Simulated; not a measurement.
**How the zone-centre TO phonon frequency of rock-salt MgSe moves with the method**

No measured value is used here.

Q: Put these levels in order of the zone-centre TO phonon frequency that they give for rock-salt MgSe, smallest first: B3LYP (VWN-RPA form), PBE0, r²SCAN0.

A: B3LYP (VWN-RPA form) (150 cm⁻¹), PBE0 (181 cm⁻¹), r²SCAN0 (185 cm⁻¹)

Unless a cell is named, each level is at its own relaxed cell (B3LYP (VWN-RPA form) 21.09, PBE0 20.42, r²SCAN0 20.26 Å³/atom).

Each level is taken at its own relaxed cell. Cutoffs differ between the levels. The program's density-functional and Hartree–Fock values are scalar-relativistic unless marked +SOC, with PAW data made under PBE.
